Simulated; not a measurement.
Input for the program: R-CCSD(T)/aug-cc-pVDZ on CH5N (SMILES CN) with ghost functions, monomers drawn apart or pushed together.

Input:
```yaml
crystal:
  periodic: [false, false, false]
  atoms:
    - {symbol: C, position_ang: [0.28618366, -0.37338937, 4.94133326]}
    - {symbol: N, position_ang: [-0.20653416, 0.90433551, 4.42287143]}
    - {symbol: H, position_ang: [1.37609747, -0.34704136, 4.97668373]}
    - {symbol: H, position_ang: [-0.00028484, -1.16927233, 4.25335339]}
    - {symbol: H, position_ang: [-0.08216478, -0.62840079, 5.94191512]}
    - {symbol: H, position_ang: [0.11096579, 1.67882181, 4.99319005]}
    - {symbol: H, position_ang: [-1.21945991, 0.92503040, 4.42404206]}
basis:
  gaussian:
    orbitals: aug-cc-pVDZ
    ghost_atoms:
      - {symbol: C, position_ang: [0.08629184, 0.29096822, 0.74281492]}
      - {symbol: O, position_ang: [-0.32809843, -0.83120190, 0.60768730]}
      - {symbol: H, position_ang: [1.14558014, 0.50676769, 0.96734744]}
      - {symbol: H, position_ang: [-0.55627815, 1.17827513, 0.60106447]}
magnetization: {spin_polarized: false}
correlation: {method: ccsd_t, electrons: outside_noble_gas}
scf: {lower_state_search: off}
```

The head of its log:

```
WARN dft: RAYON_NUM_THREADS=1 ignored (pool sized by the plan → 1); use --threads N
Functional definition: HF
these checks for a lower state are left out or cut short: stability, starts, cluster_reference, orbital_swaps, neighbouring_geometries, increment
integrals: 0.40 GiB planned
1307 factors; integrals over basis functions are off by at most 9.5e-4 eV
mean field: 0.34 GiB planned
mean field evaluation 1: about -2588.9505 eV, gradient 3.2e1 eV
mean field evaluation 2: about -2588.9507 eV, gradient 3.2e1 eV
mean field evaluation 4: about -2591.3371 eV, gradient 2.6e0 eV
mean field evaluation 8: about -2591.3613 eV, gradient 1.5e-1 eV
mean field -2591.36144625 eV, -95.2307766620 hartree, gradient 2.4e-6 eV, S^2 0.000000; 0 other end points of the search recorded, 0 dependent functions left out
2 core orbitals not correlated
reference -2591.36144625 eV, -95.2307766620 hartree; 7, 7 occupied and 146, 146 virtual orbitals, 1307 factors
```

Q: What total energy does the run end on?

A: -95.6136 hartree (reference determinant -95.2308, T1 diagnostic 0.009).
